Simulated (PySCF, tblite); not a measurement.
# H2SO4: protonation, part 2 of 2

tblite 0.8.0 and PySCF 2.14.0. Atoms count from 0. The steps go on from the part before.

## 14. Relaxing the molecule with GFN2-xTB

This step treats H₃SO₄+, `O=S(=O)(O)[OH2+]`.

What the job is given:

```
{"job": {"kind": "relax", "xc": "GFN2-xTB", "basis": "xTB"}, "charge": 1, "multiplicity": 1}
O     -0.991200    -0.772900    -1.158600
S     -0.459100    -0.132000    -0.010800
O     -1.146800     0.081300     1.239100
O      0.158300     1.273700    -0.513700
O      0.882500    -0.938000     0.442400
H      0.293400     1.824900     0.271900
H      1.274500    -1.319300    -0.378400
H      1.033700     0.918600    -0.828400
```

The log of the run:

```text
step      E/eV     max force
  0    -558.00386    7.331
  1    -558.64813    4.007
  2    -558.81641    4.043
  3    -558.89825    2.040
  4    -558.95262    0.869
  5    -558.99825    0.699
  6    -559.05789    1.260
  7    -559.09731    1.114
  8    -559.13980    0.541
  9    -559.16048    0.481
 10    -559.17694    0.490
 11    -559.19700    0.414
 12    -559.21214    0.389
 13    -559.22249    0.341
 14    -559.23074    0.281
 15    -559.24081    0.313
 16    -559.25214    0.333
 17    -559.26185    0.258
 18    -559.26853    0.330
 19    -559.27573    0.237
 20    -559.28299    0.366
 21    -559.29143    0.216
 22    -559.29538    0.278
 23    -559.30049    0.238
 24    -559.30397    0.238
 25    -559.30896    0.192
 26    -559.31061    0.131
 27    -559.31231    0.205
 28    -559.31339    0.111
 29    -559.31495    0.095
 30    -559.31660    0.108
 31    -559.31745    0.122
 32    -559.32011    0.133
 33    -559.32273    0.158
 34    -559.32508    0.152
 35    -559.32685    0.185
 36    -559.32808    0.135
 37    -559.32986    0.174
 38    -559.33095    0.086
 39    -559.33178    0.080
 40    -559.33252    0.137
 41    -559.33369    0.207
 42    -559.33475    0.196
 43    -559.33605    0.125
 44    -559.33761    0.116
 45    -559.33980    0.129
 46    -559.34157    0.138
 47    -559.34186    0.113
 48    -559.34278    0.096
 49    -559.34325    0.080
 50    -559.34449    0.107
 51    -559.34679    0.147
 52    -559.34920    0.267
 53    -559.35072    0.145
 54    -559.35172    0.086
 55    -559.35238    0.090
 56    -559.35323    0.095
 57    -559.35477    0.103
 58    -559.35604    0.138
 59    -559.35701    0.085
 60    -559.35752    0.061
 61    -559.35761    0.029
 62    -559.35766    0.049
 63    -559.35771    0.027
 64    -559.35777    0.019
 65    -559.35778    0.018
 66    -559.35779    0.013
 67    -559.35780    0.010
```

Step by step: (not every step is listed)

```csv
step,energy from step 0 (eV),largest force (eV/Å)
0,0.0000,7.3309
1,-0.6443,4.0071
2,-0.8125,4.0430
3,-0.8944,2.0404
4,-0.9488,0.8694
5,-0.9944,0.6991
6,-1.0540,1.2596
7,-1.0934,1.1136
8,-1.1359,0.5406
13,-1.2186,0.3412
18,-1.2647,0.3298
23,-1.2966,0.2384
28,-1.3095,0.1114
33,-1.3189,0.1585
38,-1.3271,0.0858
43,-1.3322,0.1255
48,-1.3389,0.0960
53,-1.3469,0.1450
58,-1.3522,0.1378
62,-1.3538,0.0493
63,-1.3538,0.0272
64,-1.3539,0.0192
65,-1.3539,0.0178
66,-1.3539,0.0131
67,-1.3539,0.0097
```

Close pairs (by a distance rule), those that changed most:

```csv
bond,before (Å),after (Å),change (Å)
S1–O3,1.616,1.911,+0.296
S1–O4,1.629,1.527,-0.103
S1–O2,1.442,1.392,-0.050
O4–H6,0.986,0.964,-0.022
O0–S1,1.418,1.398,-0.020
O3–H7,0.996,0.978,-0.017
O3–H5,0.969,0.979,+0.010
```

The final coordinates are the input of the step that follows.

## 15. Vibrational analysis with GFN2-xTB

What the job is given:

```
{"job": {"kind": "ir", "xc": "GFN2-xTB", "basis": "xTB"}, "charge": 1, "multiplicity": 1}
O     -0.832058    -0.691176    -1.266043
S     -0.439377    -0.373166     0.037911
O     -1.237474     0.103991     1.074065
O      0.545817     1.219639    -0.343562
O      0.783067    -1.143889     0.529680
H      0.560667     1.907877     0.352409
H      1.243388    -1.714515    -0.096928
H      0.421370     1.627668    -1.224140
```

The log of the run:

```text
mode    cm-1     km/mol
  1     168.0     38.51
  2     229.1      7.88
  3     259.0     29.33
  4     363.0     15.65
  5     396.3     44.32
  6     404.8     18.72
  7     420.8     35.57
  8     492.1    363.32
  9     537.3    683.53
 10     579.5     82.34
 11     771.2     74.56
 12     862.5    386.47
 13    1190.9    323.22
 14    1344.0    211.93
 15    1433.7    444.48
 16    3289.5    247.47
 17    3328.4    125.45
 18    3469.2    177.87
ZPE 116.872  H(298)-E 136.343  G(298)-E 39.642 kJ/mol  S 324.34 J/(mol K)
```

The strongest bands and the atoms that carry them (share of the mass-weighted mode):

```csv
cm⁻¹,km/mol,atoms
492,363.3,"S1 38 %, H5 14 %, O3 11 %, H6 10 %"
537,683.5,"O3 25 %, H7 22 %, H5 15 %, S1 13 %"
862,386.5,"O4 61 %, S1 16 %"
1191,323.2,"O0 39 %, O2 34 %, S1 25 %"
1344,211.9,"H5 46 %, H7 45 %"
1434,444.5,"S1 46 %, O2 30 %, O0 24 %"
3290,247.5,"H5 53 %, H7 40 %"
3469,177.9,H6 94 %
```

## 16. Relaxing the molecule at PBE0-D3(BJ)/def2-SVP

This step treats H3SO4+, `O=S(=O)(O)[OH2+]`.

The job, as its differences from that of step 15:

```diff
@@ -1,2 +1,2 @@
-{"job": {"kind": "ir", "xc": "GFN2-xTB", "basis": "xTB"}, "charge": 1, "multiplicity": 1}
+{"job": {"xc": "PBE0", "basis": "def2-SVP", "d3": "d3bj", "grid": 1, "kind": "geom"}, "charge": 1, "multiplicity": 1}
 O     -0.832058    -0.691176    -1.266043
```

The log of the run:

```text
step   0  E = -699.67931204  max force = 0.035630
step   1  E = -699.68315430  max force = 0.006166
step   2  E = -699.68326154  max force = 0.003603
step   3  E = -699.68345202  max force = 0.001932
step   4  E = -699.68348347  max force = 0.000652
step   5  E = -699.68349655  max force = 0.001152
step   6  E = -699.68349248  max force = 0.001955
step   7  E = -699.68351393  max force = 0.000576
step   8  E = -699.68351006  max force = 0.000156
step   9  E = -699.68350731  max force = 0.000095
step  10  E = -699.68350680  max force = 0.000073
optimisation converged
```

Run time: 26 s. Hardware: 1 thread of Arm Neoverse V1, shared host.

Relaxation path:

```csv
step,energy from step 0 (eV),largest force component (eV/Å)
0,0.0000,1.8322
1,-0.1046,0.3171
2,-0.1075,0.1853
3,-0.1127,0.0993
4,-0.1135,0.0335
5,-0.1139,0.0592
6,-0.1138,0.1005
7,-0.1143,0.0296
8,-0.1142,0.0080
9,-0.1142,0.0049
10,-0.1141,0.0038
```

Distances of close pairs at the start and the end, largest changes first:

```csv
bond,before (Å),after (Å),change (Å)
S1–O3,1.911,1.974,+0.062
S1–O2,1.392,1.416,+0.024
O0–S1,1.398,1.421,+0.023
S1–O4,1.527,1.549,+0.022
O4–H6,0.964,0.981,+0.017
O3–H5,0.979,0.978,-0.001
O3–H7,0.978,0.978,-0.001
```

The next job starts from the end point, and lists it.

```csv
at the end point,value
point group (found at 0.08 Å tolerance),C1
"rotational constants (GHz, main isotopes)","4.773, 4.228, 4.095"
```

## 17. Harmonic vibrations (H₃SO₄+, O=S(=O)(O)[OH2+]): PBE0-D3(BJ)/def2-SVP

What the job is given:

```
{"job": {"xc": "PBE0", "basis": "def2-SVP", "d3": "d3bj", "grid": 2, "kind": "hessian"}, "charge": 1, "multiplicity": 1}
O     -0.923998    -0.835775    -1.121577
S     -0.440966    -0.369010     0.131125
O     -1.130462     0.215443     1.221049
O      0.558614     1.196905    -0.535278
O      0.826338    -1.097638     0.642694
H      0.707912     1.909889     0.116947
H      1.255611    -1.661568    -0.036053
H      0.188827     1.581658    -1.354552
```

The log of the run:

```text
coarse grid: 7832 points
cycle   1  E = -699.2924805207  dE =  1.876e+00  |g| = 1.219e+00  |ddm| = 3.290e+00
cycle   2  E = -698.6593980304  dE =  6.331e-01  |g| = 2.217e+00  |ddm| = 2.811e+00
cycle   3  E = -699.5696272926  dE = -9.102e-01  |g| = 3.068e-01  |ddm| = 1.921e+00
cycle   4  E = -699.5853197717  dE = -1.569e-02  |g| = 1.088e-01  |ddm| = 2.959e-01
cycle   5  E = -699.5875026815  dE = -2.183e-03  |g| = 1.855e-02  |ddm| = 8.076e-02
cycle   6  E = -699.5875470299  dE = -4.435e-05  |g| = 1.091e-02  |ddm| = 2.064e-02
cycle   7  E = -699.5875691666  dE = -2.214e-05  |g| = 2.487e-03  |ddm| = 9.034e-03
cycle   8  E = -699.5875702572  dE = -1.091e-06  |g| = 7.840e-04  |ddm| = 2.269e-03
final grid: 72696 points
cycle   9  E = -699.6834619915  dE = -2.618e-05  |g| = 5.628e-03  |ddm| = 2.099e-02
cycle  10  E = -699.6834583758  dE =  3.616e-06  |g| = 7.191e-03  |ddm| = 8.766e-03
cycle  11  E = -699.6834671486  dE = -8.773e-06  |g| = 1.684e-03  |ddm| = 5.835e-03
cycle  12  E = -699.6834676752  dE = -5.266e-07  |g| = 4.563e-04  |ddm| = 1.563e-03
cycle  13  E = -699.6834677130  dE = -3.784e-08  |g| = 1.181e-04  |ddm| = 4.225e-04
cycle  14  E = -699.6834677154  dE = -2.355e-09  |g| = 5.217e-05  |ddm| = 1.140e-04
cycle  15  E = -699.6834677159  dE = -5.064e-10  |g| = 1.230e-05  |ddm| = 4.615e-05
cycle  16  E = -699.6834677159  dE = -2.137e-11  |g| = 5.220e-06  |ddm| = 1.187e-05
converged SCF energy = -699.6834677159

mode    cm-1
  1     166.5
  2     263.4
  3     275.4
  4     356.2
  5     432.4
  6     467.5
  7     479.8
  8     514.1
  9     583.7
 10     802.8
 11     939.6
 12    1106.1
 13    1278.7
 14    1560.7
 15    1587.8
 16    3675.3
 17    3685.8
 18    3781.9
ZPE 131.335  H(298)-E 149.674  G(298)-E 54.693 kJ/mol  S 318.57 J/(mol K)
```

Wall time 69 s (1 thread of Arm Neoverse V1, shared host); peak memory 1.4 GiB.

Zero-point energy 131.34 kJ/mol (xTB gave 116.87).

## 18. Single point (H₃SO₄+, O=S(=O)(O)[OH2+]): wB97X-D3(BJ)/def2-TZVP

Geometry: PBE0-D3(BJ)/def2-SVP.

The job, as its differences from that of step 17:

```diff
@@ -1,2 +1,2 @@
-{"job": {"xc": "PBE0", "basis": "def2-SVP", "d3": "d3bj", "grid": 2, "kind": "hessian"}, "charge": 1, "multiplicity": 1}
+{"job": {"kind": "sp", "xc": "wB97X", "basis": "def2-TZVP", "d3": "d3bj", "grid": 2}, "charge": 1, "multiplicity": 1}
 O     -0.923998    -0.835775    -1.121577
```

The log of the run:

```text
coarse grid: 7832 points
cycle   1  E = -700.4454951007  dE =  1.861e+00  |g| = 1.218e+00  |ddm| = 2.579e+00
cycle   2  E = -700.3064321887  dE =  1.391e-01  |g| = 1.630e+00  |ddm| = 1.603e+00
cycle   3  E = -700.7284931475  dE = -4.221e-01  |g| = 1.362e-01  |ddm| = 8.783e-01
cycle   4  E = -700.7307776453  dE = -2.284e-03  |g| = 7.126e-02  |ddm| = 9.683e-02
cycle   5  E = -700.7316168103  dE = -8.392e-04  |g| = 9.239e-03  |ddm| = 3.656e-02
cycle   6  E = -700.7316346133  dE = -1.780e-05  |g| = 2.924e-03  |ddm| = 7.908e-03
cycle   7  E = -700.7316362370  dE = -1.624e-06  |g| = 1.673e-03  |ddm| = 2.550e-03
final grid: 72696 points
cycle   8  E = -700.7441251350  dE = -4.001e-05  |g| = 4.930e-03  |ddm| = 1.456e-02
cycle   9  E = -700.7441249891  dE =  1.459e-07  |g| = 4.860e-03  |ddm| = 4.191e-03
cycle  10  E = -700.7441284714  dE = -3.482e-06  |g| = 8.210e-04  |ddm| = 2.396e-03
cycle  11  E = -700.7441285803  dE = -1.089e-07  |g| = 2.837e-04  |ddm| = 5.944e-04
cycle  12  E = -700.7441285946  dE = -1.430e-08  |g| = 1.133e-04  |ddm| = 1.881e-04
cycle  13  E = -700.7441285974  dE = -2.758e-09  |g| = 2.275e-05  |ddm| = 7.399e-05
converged SCF energy = -700.7441285974
```

Wall time 6.3 s (1 thread of Arm Neoverse V1, shared host); peak memory 0.62 GiB.

## 19. Single point (H3SO4+, O=S(=O)(O)[OH2+]): wB97X-D3(BJ)/def2-TZVP in chloroform

Geometry: PBE0-D3(BJ)/def2-SVP.

The job, as its differences from that of step 18:

```diff
@@ -1,2 +1,2 @@
-{"job": {"kind": "sp", "xc": "wB97X", "basis": "def2-TZVP", "d3": "d3bj", "grid": 2}, "charge": 1, "multiplicity": 1}
+{"job": {"kind": "sp", "xc": "wB97X", "basis": "def2-TZVP", "d3": "d3bj", "grid": 2, "solvent": "chloroform"}, "charge": 1, "multiplicity": 1}
 O     -0.923998    -0.835775    -1.121577
```

The log of the run:

```text
final grid: 72696 points
cycle   1  E = -700.8376225628  dE = -1.273e-03  |g| = 4.231e-02  |ddm| = 1.352e-01
cycle   2  E = -700.8375434744  dE =  7.909e-05  |g| = 5.133e-02  |ddm| = 4.762e-02
cycle   3  E = -700.8379692874  dE = -4.258e-04  |g| = 4.341e-03  |ddm| = 2.659e-02
cycle   4  E = -700.8379761748  dE = -6.887e-06  |g| = 1.794e-03  |ddm| = 6.824e-03
cycle   5  E = -700.8379771926  dE = -1.018e-06  |g| = 9.203e-04  |ddm| = 2.707e-03
cycle   6  E = -700.8379773802  dE = -1.876e-07  |g| = 1.350e-04  |ddm| = 7.833e-04
cycle   7  E = -700.8379773914  dE = -1.118e-08  |g| = 8.354e-05  |ddm| = 2.954e-04
cycle   8  E = -700.8379773930  dE = -1.657e-09  |g| = 2.810e-05  |ddm| = 7.945e-05
converged SCF energy = -700.8379773930
```

Run time: 5.9 s. Hardware: 1 thread of Arm Neoverse V1, shared host; peak memory 0.67 GiB.

## 20. Protonation: wB97X-D3(BJ)/def2-TZVP

This step combines the energies above: geometries from PBE0-D3(BJ)/def2-SVP, zero-point and thermal terms from PBE0-D3(BJ)/def2-SVP.

What the job is given:

```
{"job": {"kind": "pa", "geom": {"xc": "PBE0", "basis": "def2-SVP", "d3": "d3bj", "grid": 1}, "hess": 1, "level": {"xc": "wB97X", "basis": "def2-TZVP", "d3": "d3bj", "solvents": ["chloroform"]}}, "charge": 0, "multiplicity": 1}
O     -1.007413    -0.766755    -1.153306
S     -0.448339    -0.140631     0.012216
O     -1.164288     0.088955     1.235901
O      0.160786     1.259123    -0.493135
O      0.885733    -0.934201     0.431075
H      0.304436     1.826669     0.280632
H      1.274124    -1.325145    -0.367413
```

Output (the driver's rows laid out field by field):

```text
protonation site by site, wB97X-D3(BJ)/def2-TZVP // PBE0-D3(BJ)/def2-SVP

row 1
  formula                 H3O4S
  charge                  1
  multiplicity            1
  smiles                  O=S(O)(O)=[OH+]
  kept                    yes
  pieces                  1
  point_group             C1
  atom                    0
  element                 O
  electronic              746.43
  enthalpy                724.16
  free_energy             695.69
  solution                chloroform 903.7
  share_gas               1.0
  share_solution          chloroform 1.0

row 2
  formula                 H3O4S
  charge                  1
  multiplicity            1
  smiles                  O=S(=O)(O)[OH2+]
  kept                    yes
  pieces                  1
  point_group             C1
  atom                    3
  element                 O
  electronic              681.02
  enthalpy                656.94
  free_energy             630.78
  solution                chloroform 842.13
  share_gas               4.249e-12
  share_solution          chloroform 1.635e-11
```

It took 4.8 min on 1 thread of Arm Neoverse V1, shared host; peak memory 0.67 GiB.

Energy given off on adding a proton (kJ/mol, gas phase, 298 K for the thermal columns):

```csv
site,product,electronic,enthalpy,free energy
O0,O=S(O)(O)=[OH+],746.4,724.2,695.7
O3,O=S(=O)(O)[OH2+],681.0,656.9,630.8
```

Free energies in a continuum (kJ/mol, same sign; the bare proton is left unsolvated, so these are no solution acidities or basicities): chloroform: O0 903.7, O3 842.1.

## 21. What came out

This closing draws on all 2 parts.

```
                                          quantity                  value
         strongest single infrared mode (GFN2-xTB)  1346 cm⁻¹, 564 km/mol
                      zero-point energy (GFN2-xTB)          22.3 kcal/mol
                                       point group                     C2
              rotational constants (main isotopes)   4.98, 4.90, 4.73 GHz
proton affinity (−ΔH), O0 (wB97X-D3(BJ)/def2-TZVP)           724.2 kJ/mol
proton affinity (−ΔH), O3 (wB97X-D3(BJ)/def2-TZVP)           656.9 kJ/mol
```

In words: All 15 modes are real, so the xTB geometry is a minimum. The strongest single mode, at 1346 cm⁻¹, has its largest shares on S1, O2 and O0 (the list is cut at 3 atoms). Unscaled tight-binding wavenumbers are off by several per cent, some by more. Its intensities can rank the bands wrongly. Relaxing lowered the energy by 0.094 eV in 6 steps; the close pair that moved most is S1–O3, from 1.585 to 1.608 Å (PBE0/def2-SVP). At wB97X-D3(BJ)/def2-TZVP the proton affinity (−ΔH) runs from 656.9 kJ/mol (O3) to 724.2 kJ/mol (O0).
